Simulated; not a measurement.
`COCCCl` + `CCO` → `CCOCCCl` + CH₃OH  (substitution at a C–O bond)

Gas-phase electronic energies from the program, PBE0-D4/def2-TZVP geometries. CCSD(T)/CBS is the MP2 limit (def2-TZVPP, def2-QZVPP) plus CCSD(T) − MP2 in def2-TZVPP, frozen cores. This one scheme is used for every species. DFT in def2-TZVPP. One conformer a species, not always the lowest.

`COCCCl`:

Z-matrix (Å, degrees):
```
C
O 1 1.404
H 1 1.090 2 107.2
H 1 1.098 2 111.2 3 -118.9
H 1 1.097 2 112.6 3 119.1
C 2 1.403 1 114.1 3 176.1
C 6 1.517 2 111.4 1 82.4
H 6 1.092 2 107.1 1 -158.1
H 6 1.098 2 111.2 1 -40.4
Cl 7 1.780 6 109.9 2 178.7
H 7 1.089 6 112.1 2 -62.5
H 7 1.089 6 110.7 2 59.8
```

`CCO`:

Z-matrix (Å, degrees):
```
C
C 1 1.513
H 1 1.092 2 110.6
H 1 1.093 2 110.8 3 120.4
H 1 1.095 2 111.1 3 -120.1
O 2 1.413 1 112.9 3 56.8
H 2 1.099 1 110.2 3 -178.8
H 2 1.093 1 110.3 3 -60.9
H 6 0.961 2 108.2 1 58.8
```

`CCOCCCl`:

Cartesian coordinates in Å:
```
C 0.546 2.103 -0.986
C 0.110 1.076 0.025
O -0.413 -0.038 -0.666
C -0.900 -1.057 0.166
C 0.216 -1.983 0.613
Cl -0.446 -3.280 1.637
H 1.321 1.696 -1.638
H -0.298 2.411 -1.607
H 0.946 2.985 -0.482
H 0.960 0.781 0.656
H -0.662 1.489 0.692
H -1.414 -0.643 1.044
H -1.630 -1.627 -0.412
H 0.968 -1.462 1.204
H 0.695 -2.451 -0.245
```

CH₃OH:

Z-matrix (Å, degrees):
```
C
O 1 1.409
H 1 1.097 2 112.4
H 1 1.090 2 107.0 3 -118.5
H 1 1.097 2 112.4 3 123.0
H 2 0.959 1 108.5 3 -61.6
```

```csv
level,ΔE (kcal/mol),difference from CCSD(T)/CBS
PBE-D4,0.0,0.4
r2SCAN-D4,-0.1,0.3
PBE0-D4,-0.1,0.3
ωB97X-V,-0.2,0.2
B2PLYP,-0.1,0.3
PBE,0.2,0.6
r2SCAN,0.1,0.5
HF/def2-TZVPP,-0.2,0.2
SCS-MP2/def2-TZVPP,-0.3,0.1
CCSD/def2-TZVPP,-0.2,0.2
CCSD(T)/def2-TZVPP,-0.2,0.2
HF/def2-QZVPP,-0.2,0.2
MP2/def2-QZVPP,-0.4,0.0
HF/CBS(def2),-0.2,0.2
MP2/CBS(def2),-0.5,-0.1
CCSD/CBS(def2),-0.4,0.0
CCSD(T)/CBS,-0.4,0
```

Largest T1 diagnostic among the species: 0.010.

CCSD(T)/CBS has its own doubt, a few kJ/mol and more with outer-core shells, so smaller differences from it don't rank the levels.

Wall times of runs on species here (6 to 15 atoms): PBE0-D4/def2-TZVPP single point (4 runs), 1.2 to 3.1 s each on 2 to 4 threads, plus one NVIDIA H100 GPU for one of the runs; wB97X-V/def2-TZVPP single point (4 runs), 3.1 to 8 s each on 2 to 4 threads, plus one NVIDIA H100 GPU for one of the runs; PBE0-D4/def2-TZVP relaxation (4 runs), 6 to 25 s each on 2 to 4 threads, plus one NVIDIA H100 GPU for one of the runs; CCSD(T)/def2-QZVPP single point, 87 s on 2 threads. They ran on AMD EPYC 7R13 or Arm Neoverse V1 (where recorded). Some hosts and some GPUs were shared with other jobs. The program was a development build.
